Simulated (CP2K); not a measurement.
**C4H4O (but-3-ynal): RM1**

What is the energy change on altering one bond length of C4H4O (but-3-ynal) at RM1? 

Program for the calculation: CP2K 2026.2.

## 1. The system as given

The species is C4H4O (9 atoms), meant as a singlet with charge 0. As SMILES, `C#CCC=O`. The shape is that of a GFN2-xTB optimisation. This is one conformer, not always the lowest.

Bond lengths: C1–C2 1.196 Å, C2–C3 1.447 Å, C3–C4 1.509 Å, C4–O5 1.196 Å, C1–H6 1.049 Å, C3–H7 1.093 Å, C3–H8 1.096 Å, C4–H9 1.107 Å. Some angles: C1–C2–C3 178.3°, C2–C3–C4 111.3°, C3–C4–O5 124.8°, C2–C1–H6 178.6°, C2–C3–H7 110.8°, C2–C3–H8 109.0°, C4–C3–H7 110.0°, C4–C3–H8 107.1°, C3–C4–H9 113.4°, O5–C4–H9 121.8°.

## 2. The energy at RM1

calc.inp

```
&GLOBAL
   PROJECT calc
   RUN_TYPE ENERGY
   PRINT_LEVEL MEDIUM
&END

&FORCE_EVAL
   METHOD QUICKSTEP
   &DFT
      CHARGE 0
      MULTIPLICITY 1
      # Quickstep
      &QS
         METHOD RM1
         EPS_DEFAULT 1.0E-10
         &SE
            &COULOMB
               CUTOFF [angstrom] 50
               RC_RANGE [angstrom] 0
            &END
            &EXCHANGE
               CUTOFF [angstrom] 50
               RC_RANGE [angstrom] 0
            &END
         &END
      &END
      &POISSON
         PERIODIC NONE
         POISSON_SOLVER ANALYTIC
      &END
      &SCF
         SCF_GUESS ATOMIC
         EPS_SCF 1.0E-07
         MAX_SCF 100
         ADDED_MOS 2
         &DIAGONALIZATION
            ALGORITHM STANDARD
         &END
         &MIXING
            METHOD DIRECT_P_MIXING
            ALPHA 0.4
         &END
      &END
      &PRINT
         &MOMENTS
            PERIODIC F
            REFERENCE COM
            MAX_MOMENT 1
         &END
         &MO ON
            ENERGIES T
            OCCUPATION_NUMBERS T
            NDIGITS 6
            &EACH
               QS_SCF 0
            &END
            ADD_LAST NUMERIC
         &END
         &HIRSHFELD OFF
         &END
      &END
   &END
   &SUBSYS
      &CELL
         ABC [angstrom] 21.5 19.1 18.2
         PERIODIC NONE
      &END
      &COORD
         C     -2.127190     0.091910    -0.140690
         C     -0.988160    -0.204760     0.072680
         C      0.402570    -0.533420     0.303050
         C      1.316070     0.529510    -0.256000
         O      2.343790     0.313780    -0.829360
         H     -3.132960     0.328320    -0.320530
         H      0.648840    -1.504870    -0.133130
         H      0.584720    -0.580640     1.383130
         H      0.952310     1.560160    -0.079160
      &END
      &TOPOLOGY
         &CENTER_COORDINATES
         &END
      &END
   &END
&END
```

Started as:

```sh
$ OMP_NUM_THREADS=1 cp2k.psmp -i calc.inp > calc.out 2>&1
```

The log of the run:

```text
CP2K| version string:                                       CP2K version 2026.2
[...]
 GLOBAL| Method name                                                        CP2K
[...]
 GLOBAL| Run type                                                         ENERGY
[...]
                             - Atoms:                                          9
[...]
                             - Spherical basis functions:                     24
[...]
 Number of electrons:                                                         26
[...]
     1 P_Mix/Diag. 0.40E+00    0.0     0.92495161       -24.6047802981 -2.46E+01
[...]
    23 DIIS/Diag.  0.48E-07    0.0     0.00000009       -32.0480694699 -2.84E-14
  *** SCF run converged in    23 steps ***
  Core-core repulsion energy [eV]:                           1724.21279035111979
  Core Hamiltonian energy [eV]:                             -1391.76791696270084
  Two-electron integral energy [eV]:                        -2409.03438719262158
  Electronic energy [eV]:                                   -2596.28511055901163
  Total energy [eV]:                                         -872.07232020789195
  Atomic reference energy [eV]:                               872.61455227040813
  Heat of formation [kcal/mol]:                                12.50416940434556
[...]
 SE_DIPOLE| Moment [Debye]          1.81869697      -0.22825291      -1.23684792
 SE_DIPOLE| Derivative [a.u.]       0.00000000       0.00000000       0.00000000
 ENERGY| Total FORCE_EVAL ( QS ) energy [hartree]            -32.048069469931619
[...]
```

It took 0.22 s on 1 thread of Arm Neoverse V2, shared host.

## 3. The distorted shape, same level

calc.inp

```
&global
   project_name calc
   run_type ENERGY
   print_level MEDIUM
&end global

&force_eval
   method QS
   &dft
      charge 0
      multiplicity 1
      &qs
         method RM1
         eps_default 1.0E-10
         &se
            &coulomb
               cutoff [angstrom] 50
               rc_range [angstrom] 0
            &end coulomb
            &exchange
               cutoff [angstrom] 50
               rc_range [angstrom] 0
            &end exchange
         &end se
      &end qs
      &poisson
         periodic NONE
         poisson_solver ANALYTIC
      &end poisson
      &scf
         scf_guess ATOMIC
         eps_scf 1.0E-07
         max_scf 100
         added_mos 2
         &diagonalization
            algorithm STANDARD
         &end diagonalization
         &mixing
            method DIRECT_P_MIXING
            alpha 0.4
         &end mixing
      &end scf
      &print
         &moments
            periodic F
            reference COM
            max_moment 1
         &end moments
         &mo ON
            energies T
            occupation_numbers T
            ndigits 6
            &each
               qs_scf 0
            &end each
            add_last NUMERIC
         &end mo
         &hirshfeld OFF
         &end hirshfeld
      &end print
   &end dft
   &subsys
      &cell
         abc [angstrom] 21.8 19.1 18.2
         periodic NONE
      &end cell
      &coord
         C     -2.405351     0.157646    -0.186767
         C     -1.266321    -0.139024     0.026603
         C      0.402570    -0.533420     0.303050
         C      1.316070     0.529510    -0.256000
         O      2.343790     0.313780    -0.829360
         H     -3.411121     0.394056    -0.366607
         H      0.648840    -1.504870    -0.133130
         H      0.584720    -0.580640     1.383130
         H      0.952310     1.560160    -0.079160
      &end coord
      &topology
         &center_coordinates
         &end center_coordinates
      &end topology
   &end subsys
&end force_eval
```

Started as:

```sh
$ OMP_NUM_THREADS=1 cp2k.psmp -i calc.inp -o calc.out
```

The log of the run:

```text
CP2K| version string:                                       CP2K version 2026.2
[...]
 GLOBAL| Method name                                                        CP2K
[...]
 GLOBAL| Run type                                                         ENERGY
[...]
                             - Atoms:                                          9
[...]
                             - Spherical basis functions:                     24
[...]
 Number of electrons:                                                         26
[...]
     1 P_Mix/Diag. 0.40E+00    0.0     0.94572141       -24.7307155579 -2.47E+01
[...]
    22 DIIS/Diag.  0.54E-07    0.0     0.00000007       -31.9991292194 -2.13E-14
  *** SCF run converged in    22 steps ***
  Core-core repulsion energy [eV]:                           1666.66348437157785
  Core Hamiltonian energy [eV]:                             -1387.55618253582793
  Two-electron integral energy [eV]:                        -2299.69578020018798
  Electronic energy [eV]:                                   -2537.40407263592169
  Total energy [eV]:                                         -870.74058826434407
  Atomic reference energy [eV]:                               872.61455227040813
  Heat of formation [kcal/mol]:                                43.21464002098288
[...]
 SE_DIPOLE| Moment [Debye]          1.28513530      -0.13930734      -1.29170449
 SE_DIPOLE| Derivative [a.u.]       0.00000000       0.00000000       0.00000000
 ENERGY| Total FORCE_EVAL ( QS ) energy [hartree]            -31.999129219389125
[...]
```

Run time: 0.22 s. Hardware: 1 thread of Arm Neoverse V2, shared host.

## 4. Summary of results

At RM1:

| quantity | value |
| --- | --- |
| first shape: total energy | -32.04807 Eh |
| first shape: dipole moment | 2.21 D |
| first shape: HOMO energy | -10.42 eV |
| first shape: LUMO energy | 0.93 eV |
| first shape: HOMO–LUMO gap | 11.35 eV |
| first shape: heat of formation | 12.5 kcal/mol |
| distorted shape: total energy | -31.99913 Eh |
| distorted shape: dipole moment | 1.83 D |
| distorted shape: HOMO energy | -10.68 eV |
| distorted shape: LUMO energy | 0.68 eV |
| distorted shape: HOMO–LUMO gap | 11.36 eV |
| distorted shape: heat of formation | 43.2 kcal/mol |
| energy change with the C2–C3 bond stretched from 1.447 to 1.737 Å | 1.332 eV |

**Reading.** With the C2–C3 bond stretched from 1.447 to 1.737 Å the energy rises by 1.33 eV (128 kJ/mol). The first shape isn't relaxed at this level, so the change isn't measured from a minimum. Mulliken charges (first shape) run from -0.28 on O5 to +0.25 on C4.
